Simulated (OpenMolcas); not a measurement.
# SiH3Cl (chlorosilane): a chain of runs

Aim: a single-point energy (HF/ANO-RCC-MB), then the energy (CASSCF(2,2)/ANO-RCC-VDZP), then the energy along one coordinate (CASPT2(2,2)/ANO-RCC-VDZP), then an energy scan (SC-NEVPT2(2,2)/ANO-RCC-VDZP), then the energy along one coordinate (MC-PDFT[tPBE](2,2)/ANO-RCC-VDZP) of SiH3Cl (chlorosilane). 

The results are computed with OpenMolcas 26.06.

**1. The structure to begin with**

The species is SiH3Cl (5 atoms), meant as a singlet with charge 0. As SMILES, `[SiH3]Cl`. The shape is that of a PBE0-D4/def2-TZVP optimisation.

Bond lengths: Si1–Cl2 2.054 Å, Si1–H3 1.481 Å, Si1–H4 1.481 Å, Si1–H5 1.481 Å. Angles: Cl2–Si1–H3 108.5°, Cl2–Si1–H4 108.5°, Cl2–Si1–H5 108.5°, H3–Si1–H4 110.4°, H3–Si1–H5 110.4°, H4–Si1–H5 110.4°.

**2. The energy at HF/ANO-RCC-MB (DKH2) (run 1)**

struct.xyz reads:

```xyz
5

Si    -0.112000     0.018600    -0.030900
Cl     1.838300    -0.513500     0.329900
H     -0.950900    -0.488300     1.079100
H     -0.534700    -0.585700    -1.314900
H     -0.190800     1.495400    -0.104700
```

step1.inp reads:

```
>>> EXPORT MOLCAS_PRINT=2

&gateway
 coord=struct.xyz
 basis=ANO-RCC-MB
 group=NoSym

&seward

&scf
 prorbitals=0

&localisation
 occupied
 freeze
 pipek-mezey

&localisation
 fileorb=$Project.LocOrb
 virtual
 pipek-mezey
```

Launch:

```
export MOLCAS_MEM=1860
pymolcas step1.inp > step1.log
```

The log of the run, cut to the lines that bear on the results:

```text
--- Start Module: gateway ---
[...]
--- Stop Module: gateway /rc=_RC_ALL_IS_WELL_ ---
[...]
      Basis functions           21
[...]
       Convergence after   7 Iterations
[...]
::    Total SCF energy                               -752.1024048468
[...]
      Total spin, S                                     0.0000000000
[...]
      Total electronic charge=   34.000000
      Total            charge=   -0.000000
[...]
      Dipole Moment (debye):
      Origin of the operator (angstrom)=    0.9013   -0.2579    0.1566
                   X= -2.1752E+00               Y=  5.9353E-01               Z= -4.0243E-01           Total=  2.2904E+00
      Quadrupole Moment (debye*angstrom):
[...]
--- Start Module: localisation ---
[...]
--- Stop Module: localisation /rc=_RC_ALL_IS_WELL_ ---
--- Start Module: localisation ---
[...]
--- Stop Module: localisation /rc=_RC_ALL_IS_WELL_ ---
[...]
```

It took 1.4 s on 1 thread of Intel Xeon 6975P-C (Granite Rapids), shared host; peak memory 0.37 GiB.

**3. The energy at CASSCF(2,2)/ANO-RCC-VDZP (DKH2) (run 2)**

struct.xyz is that of step 2.

step2.inp reads:

```
* ClH3Si CASSCF

&GATEWAY
  Coord
  struct.xyz
  Basis
  ANO-RCC-MB
  Group
  NoSym

&SEWARD

&RASSCF
  FileOrb
  $CurrDir/step1.LocOrb
  Alter
  2
  1 14 17
  1 18 20
  Spin
  1
  Nactel
  2 0 0
  Inactive
  16
  Ras2
  2
  OrbListing
  Nothing
>>> COPY $Project.RunFile RUNFIL1
>>> COPY $Project.RasOrb INPORB

&GATEWAY
  Coord
  struct.xyz
  Basis
  ANO-RCC-VDZP
  Group
  NoSym

&SEWARD
>>> COPY $Project.RunFile RUNFIL2

&EXPBAS

&RASSCF
  FileOrb
  $Project.ExpOrb
  Spin
  1
  Nactel
  2 0 0
  Inactive
  16
  Ras2
  2
  OrbListing
  Nothing
  OrbAppear
  Compact
```

Launch:

```
export MOLCAS_MEM=1860
pymolcas step2.inp > step2.log
```

The log of the run, cut to the lines that bear on the results:

```text
--- Start Module: gateway ---
[...]
      Basis functions           21
[...]
      Number of active orbitals                  2
[...]
      Spin quantum number                      0.0
[...]
      Active orbitals                            2
[...]
      Number of CSFs                             3
[...]
      Number of root(s) required                 1
[...]
      Convergence after  9 iterations
[...]
      printout of CI-coefficients larger than  0.05 for root  1
      energy=    -752.116205
      conf/sym  11     Coeff  Weight
             1  20   0.99386 0.98776
             3  02  -0.11064 0.01224
      Natural orbitals and occupation numbers for root  1
      sym 1:   1.975517   0.024483
      ************************************************************************************************************************
      *                                                    Final results                                                     *
[...]
::    RASSCF root number  1 Total energy:   -752.11620537
[...]
      Basis functions           51
[...]
      Convergence after 14 iterations
[...]
::    RASSCF root number  1 Total energy:   -752.28022560
[...]
      Total electronic charge=   34.000000
      Total            charge=   -0.000000
[...]
```

Wall time 4.2 s (1 thread of Intel Xeon 6975P-C (Granite Rapids), shared host); peak memory 0.41 GiB.

**4. The energy along one coordinate at CASPT2(2,2)/ANO-RCC-VDZP (DKH2, ipea shift 0.25 Eh, pt2 variant SS) (run 3)**

step3.inp reads:

```
* ClH3Si CASPT2
>>> COPY $CurrDir/step2.RasOrb $Project.RasOrb
>>> ForEach K in (1, 2, 3, 4, 5, 6, 7, 8, 9)

&GATEWAY
  COORD=$CurrDir/point$K.xyz
  BASIS=ANO-RCC-VDZP
  GROUP=NoSym

&SEWARD

&RASSCF
  FILEORB=$Project.RasOrb
  SPIN=1
  NACTEL=2 0 0
  INACTIVE=16
  RAS2=2
  ORBLISTING=Nothing
  ORBAPPEAR=Compact

&CASPT2
  IMAGINARY=0.2
  FROZEN=10
>>> EndDo
```

Launch:

```
export MOLCAS_MEM=1860
pymolcas step3.inp > step3.log
```

The log of the run:

```text
--- Start Module: gateway ---

                                              &GATEWAY

                       available to each process: 1.9 GB of memory, 1 thread

++    Symmetry information:
      ---------------------

                    Character Table for C1

                             E
                    a        1  x, y, xy, Rz, z, xz, Ry, yz, Rx, I
--

++    Basis set information:
      ----------------------

      Basis set label: SI.ANO-RCC...4S3P1D.

      Electronic valence basis set:
      ------------------
      Associated Effective Charge  14.000000 au
      Associated Actual Charge     14.000000 au
      Nuclear Model: Point charge

      Shell  nPrim  nBasis  Cartesian Spherical Contaminant
         s      17       4        X
         p      12       3        X
         d       5       1                 X

      Basis set label: CL.ANO-RCC...4S3P1D.

      Electronic valence basis set:
      ------------------
      Associated Effective Charge  17.000000 au
      Associated Actual Charge     17.000000 au
      Nuclear Model: Point charge

      Shell  nPrim  nBasis  Cartesian Spherical Contaminant
         s      17       4        X
         p      12       3        X
         d       5       1                 X

      Basis set label: H.ANO-RCC...2S1P.

      Electronic valence basis set:
      ------------------
      Associated Effective Charge   1.000000 au
      Associated Actual Charge      1.000000 au
      Nuclear Model: Point charge

      Shell  nPrim  nBasis  Cartesian Spherical Contaminant
         s       8       2        X
         p       4       1        X
--

++    Molecular structure info:
      -------------------------

                    ************************************************
                    **** Cartesian Coordinates / bohr, angstrom ****
                    ************************************************

     Center  Label                x              y              z                     x              y              z
        1      SI1             -0.369889      -0.060467       0.150983             -0.195737      -0.031998       0.079897
        2      CL2              3.315644      -1.065991       0.832797              1.754563      -0.564098       0.440697
        3      H3              -1.796941      -0.922753       2.039203             -0.950900      -0.488300       1.079100
        4      H4              -1.168677      -1.202429      -2.275425             -0.618437      -0.636298      -1.204103
        5      H5              -0.518800       2.730280       0.011522             -0.274537       1.444802       0.006097

                    ***************************************
                    *    InterNuclear Distances / bohr    *
                    ***************************************

               1 SI1           2 CL2           3 H3            4 H4            5 H5
    1 SI1      0.000000
    2 CL2      3.880605        0.000000
    3 H3       2.519005        5.254945        0.000000
    4 H4       2.798141        5.457910        4.369091        0.000000
    5 H5       2.798195        5.457941        4.369186        4.595505        0.000000

                    *******************************************
                    *    InterNuclear Distances / angstrom    *
                    *******************************************

               1 SI1           2 CL2           3 H3            4 H4            5 H5
    1 SI1      0.000000
    2 CL2      2.053528        0.000000
    3 H3       1.333000        2.780797        0.000000
    4 H4       1.480713        2.888202        2.312023        0.000000
    5 H5       1.480741        2.888218        2.312074        2.431836        0.000000

                    **************************************
                    *    Valence Bond Angles / degree    *
                    **************************************
                          Atom centers                 Phi
                      3 H3       1 SI1      4 H4       110.40
                      3 H3       1 SI1      5 H5       110.40
                      4 H4       1 SI1      5 H5       110.40
--

            Nuclear Potential Energy             87.03481289 au

--- Stop Module: gateway /rc=_RC_ALL_IS_WELL_ ---

--- Start Module: seward ---

                                              &SEWARD

                       available to each process: 1.9 GB of memory, 1 thread

               SEWARD will generate:
                  Multipole Moment integrals up to order  2
                  Kinetic Energy integrals
                  Nuclear Attraction integrals (point charge)
                  One-Electron Hamiltonian integrals
                  Velocity integrals
                  Relativistic Douglas-Kroll-Hess integrals:
                    - Parametrization         : EXP
                    - DKH order of Hamiltonian: 2
                    - DKH order of Properties : 0
                         - multipole moment operators
                         - electric potential operators
                         - contact operators
                  Orbital angular momentum around (  1.5475  -0.5815   0.5020 )
                  Velocity quadrupole around (  1.5475  -0.5815   0.5020 )
                  Atomic mean-field integrals
                  Two-Electron Repulsion integrals

                   Integrals are discarded if absolute value <: 1.00E-14
                   Integral cutoff threshold is set to       <: 1.00E-16

            Nuclear Potential Energy             87.03481289 au

      Basis set specifications :
      Symmetry species         a
      Basis functions           51

[... 103 lines left out ...]
      Convergence after 12 iterations
[... 12 lines left out ...]
      conf/sym  11     Coeff  Weight
[... 14 lines left out ...]
      RASSCF energy for state  1                   -752.26900238
[... 42 lines left out ...]
      Dipole Moment (debye):
[... 109 lines left out ...]
      Imaginary shift                            0.20
[... 50 lines left out ...]
      Total energy:            -752.5044410551
[... 267 lines left out ...]
                                         RASSCF iterations: Energy and convergence statistics
[... 21 lines left out ...]
      energy=    -752.280228
[... 11 lines left out ...]
++    Final optimization conditions:
[... 17 lines left out ...]
      Von Neumann Entropy (Root   1) =  0.07580
[... 96 lines left out ...]
 ###    WARNING: User changed nr of frozen orbitals.                         ###
[... 88 lines left out ...]
      Reference energy:        -752.2802277133
[... 200 lines left out ...]
      Nuclear repulsion energy =   85.74574491
[... 89 lines left out ...]
      printout of CI-coefficients larger than  0.05 for root  1
[... 9 lines left out ...]
      *                                                    Final results                                                     *
[... 19 lines left out ...]
::    RASSCF root number  1 Total energy:   -752.27564391
[... 86 lines left out ...]
      Spin density orbitals for root   1 are written to the SPDORB.1 file
[... 97 lines left out ...]
  FINAL CASPT2 RESULT:
[... 30 lines left out ...]
::    CASPT2 Root  1     Total energy:   -752.50917957
[... 257 lines left out ...]
      Note: transformation to natural orbitals
[... 8 lines left out ...]
      Natural orbitals and occupation numbers for root  1
[... 20 lines left out ...]
      Final state energy(ies):
[... 88 lines left out ...]
      Natural orbitals for root   1 are written to the RASORB.1 file
[... 71 lines left out ...]
 Compute H0 matrices for state    1
[... 33 lines left out ...]
      Reference weight:           0.90784
[... 271 lines left out ...]
      Convergence after  9 iterations
[... 12 lines left out ...]
      conf/sym  11     Coeff  Weight
[... 14 lines left out ...]
      RASSCF energy for state  1                   -752.22200070
[... 42 lines left out ...]
      Dipole Moment (debye):
[... 109 lines left out ...]
      Imaginary shift                            0.20
[... 49 lines left out ...]
      Total energy:            -752.4530860391
[... 262 lines left out ...]
                                         RASSCF iterations: Energy and convergence statistics
[... 21 lines left out ...]
      energy=    -752.186522
[... 11 lines left out ...]
++    Final optimization conditions:
[... 17 lines left out ...]
      Von Neumann Entropy (Root   1) =  0.46833
[... 96 lines left out ...]
 ###    WARNING: User changed nr of frozen orbitals.                         ###
[... 86 lines left out ...]
      Reference energy:        -752.1865219480
[... 199 lines left out ...]
      Nuclear repulsion energy =   82.75930188
[... 89 lines left out ...]
      printout of CI-coefficients larger than  0.05 for root  1
[... 9 lines left out ...]
      *                                                    Final results                                                     *
[... 19 lines left out ...]
::    RASSCF root number  1 Total energy:   -752.16014470
[... 86 lines left out ...]
      Spin density orbitals for root   1 are written to the SPDORB.1 file
[... 95 lines left out ...]
  FINAL CASPT2 RESULT:
[... 29 lines left out ...]
::    CASPT2 Root  1     Total energy:   -752.38843143
[... 257 lines left out ...]
      Note: transformation to natural orbitals
[... 8 lines left out ...]
      Natural orbitals and occupation numbers for root  1
[... 20 lines left out ...]
      Final state energy(ies):
[... 88 lines left out ...]
      Natural orbitals for root   1 are written to the RASORB.1 file
[... 71 lines left out ...]
 Compute H0 matrices for state    1
[... 32 lines left out ...]
      Reference weight:           0.90800
[... 271 lines left out ...]
      Convergence after  8 iterations
[... 12 lines left out ...]
      conf/sym  11     Coeff  Weight
[... 14 lines left out ...]
      RASSCF energy for state  1                   -752.14251068
[... 42 lines left out ...]
      Dipole Moment (debye):
[... 29 lines left out ...]
      Natural Bond Order analysis for root number:  1

++    Natural Bond Order analysis
      ---------------------------
      Based on LoProp computed density
      -------------------------------------------------------------------------------------
      Atom A       Atom B       Bond Order
      -------------------------------------------------------------------------------------
      NBO located      1.001 non-bonded electrons on atom SI1
      NBO located      1.000 non-bonded electrons on atom SI1
      NBO located      1.000 non-bonded electrons on atom SI1
      NBO located      0.999 non-bonded electrons on atom SI1
      NBO located      0.999 non-bonded electrons on atom SI1
      NBO located      1.013 non-bonded electrons on atom CL2
      NBO located      0.994 non-bonded electrons on atom CL2
      NBO located      0.999 non-bonded electrons on atom CL2
      NBO located      1.000 non-bonded electrons on atom CL2
      NBO located      1.000 non-bonded electrons on atom CL2
      NBO located      1.000 non-bonded electrons on atom CL2
      NBO located      1.000 non-bonded electrons on atom CL2
      The remaining    6.056 electrons are to be considered as diffuse
--

--

      Average orbitals are written to the RASORB file
      Natural orbitals for root   1 are written to the RASORB.1 file
      Spin density orbitals for root   1 are written to the SPDORB.1 file

--- Stop Module: rasscf /rc=_RC_ALL_IS_WELL_ ---

--- Start Module: caspt2 ---

                                              &CASPT2

                       available to each process: 1.9 GB of memory, 1 thread

 ###############################################################################
 ###    WARNING: User changed nr of frozen orbitals.                         ###
 ###############################################################################

++    Wave function specifications:
      -----------------------------

      Number of closed shell electrons          12
      Number of electrons in active shells       2
      Max number of holes in RAS1 space          0
      Max number of electrons in RAS3 space      0
      Number of inactive orbitals                6
      Number of active orbitals                  2
      Number of secondary orbitals              33
      Spin quantum number                      0.0
      State symmetry                             1
      Number of CSFs                             3
      Number of CASSCF root(s) available         1
      CASPT2 state passed to geometry opt.       1
      A file JOBMIX will be created
      This is a CASSCF or RASSCF reference function
--

++    Orbital specifications:
      -----------------------

      Symmetry species                           1
                                                 a
      Frozen orbitals                           10
      Inactive orbitals                          6
      Active orbitals                            2
      Secondary orbitals                        33
      Deleted orbitals                           0
      Number of basis functions                 51
--

++    CASPT2 specifications:
      ----------------------

      Type of calculation                        SS-CASPT2
      Fock operator                              state-specific
      IPEA shift                                 0.25
      Real shift                                 0.00
      Imaginary shift                            0.20
      The input orbitals will be transformed to quasi-canonical
--

--------------------------------------------------------------------------------
 Estimated memory requirements:
  POLY3 :                   250070
  RHS:                      266829
  SIGMA :                   276928
  PRPCTL:                        0
 Available workspace:    232489896

++ CASPT2 computation for group   1

********************************************************************************
 Multi-State initialization phase begins for group   1
--------------------------------------------------------------------------------
********************************************************************************
 Compute H0 matrices for state    1
--------------------------------------------------------------------------------
--------------------------------------------------------------------------------
 H0 matrices have been computed.

********************************************************************************
  CASPT2 EQUATION SOLUTION
--------------------------------------------------------------------------------

  Total nr of CASPT2 parameters:
   Before reduction:       39330
   After  reduction:       36597

 Variance of |WF0>:       0.5395781010

 The contributions to the second order correlation energy in atomic units.
-----------------------------------------------------------------------------------------------------------------------------
  IT.      VJTU        VJTI        ATVX        AIVX        VJAI        BVAT        BJAT        BJAI        TOTAL       RNORM
-----------------------------------------------------------------------------------------------------------------------------
   1     0.000000   -0.000011    0.000000   -0.002408   -0.007087   -0.000062   -0.017374   -0.197333   -0.224274    0.000910
   2     0.000000   -0.000011    0.000000   -0.002436   -0.007092   -0.000061   -0.017382   -0.197345   -0.224328    0.000105
   3     0.000000   -0.000011    0.000000   -0.002437   -0.007092   -0.000061   -0.017381   -0.197343   -0.224325    0.000009
   4     0.000000   -0.000011    0.000000   -0.002437   -0.007091   -0.000061   -0.017381   -0.197343   -0.224325    0.000001
-----------------------------------------------------------------------------------------------------------------------------

  FINAL CASPT2 RESULT:

      Reference energy:        -752.1425106829
      E2 (Non-variational):      -0.2243246689
      Shift correction:          -0.0019750738
      E2 (Variational):          -0.2262997427
      Total energy:            -752.3688104256
      Residual norm:              0.0000001436
      Reference weight:           0.90840

      Contributions to the CASPT2 correlation energy
      Active & Virtual Only:         -0.0000614935
      One Inactive Excited:          -0.0198178302
      Two Inactive Excited:          -0.2044453452

++ Denominators, etc.
--------------------------------------------------------------------------------------------------------------
 Report on small energy denominators, large coefficients, and large energy contributions.
CASE  SYMM ACTIVE-MIX  NON-ACTIVE INDICES          DENOMINATOR     RHS VALUE       COEFFICIENT     CONTRIBUTION
BJAIP    1  Se1.035 In1.015 Se1.035 In1.015         2.37534375      0.06856937     -0.02870745     -0.00196845
BJAIP    1  Se1.036 In1.015 Se1.036 In1.015         2.41529471      0.06077602     -0.02501994     -0.00152061
BJAIM    1  Se1.035 In1.014 Se1.035 In1.015         2.44568660     -0.06983232      0.02838192     -0.00198198
BJAIM    1  Se1.035 In1.015 Se1.035 In1.016         2.36676300     -0.11362482      0.04771476     -0.00542158
--

   (Skipping property calculation,
    use PROP keyword to activate)
--

  Total CASPT2 energies:
::    CASPT2 Root  1     Total energy:   -752.36881043

  A NEW JOBIPH FILE NAMED 'JOBMIX' IS PREPARED.
********************************************************************************
--- Stop Module: caspt2 /rc=_RC_ALL_IS_WELL_ ---

>>> END FOREACH

.##################.
.# Happy landing! #.
.##################.

    Timing: Wall=23.89 User=20.13 System=3.67
```

It took 24 s on 1 thread of Intel Xeon 6975P-C (Granite Rapids), shared host; peak memory 0.41 GiB.

The scan, from its lowest point:

```
H3–Si1 (Å)  energy (kJ/mol)
     1.333             26.8
     1.481              0.0
     1.629             14.3
     1.851             70.7
     2.147            161.6
     2.517            258.4
     2.962            331.3
     3.554            370.9
     4.442            382.8
```

[end of part 1 of 3]
